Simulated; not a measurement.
**Zinc-blende MgS (metastable phase): width of the whole s-p valence band by level of theory**

No measured band width is used here.

Task: Put these levels in order of the width of the whole s-p valence band that they give for zinc-blende MgS (metastable phase), smallest first: HSE06, Hartree–Fock, PBEsol-D3(BJ).

Result: PBEsol-D3(BJ) (11.39 eV), HSE06 (12.50 eV), Hartree–Fock (15.96 eV)

HSE06 and Hartree–Fock are at the measured cell (22.21 Å³/atom), PBEsol-D3(BJ) at its own relaxed cell (21.93 Å³/atom).

Widths are read from band energies on the run's k points. Cutoffs and k meshes differ between the levels. The program's density-functional and Hartree–Fock values are scalar-relativistic unless marked +SOC, with PAW data made under PBE.
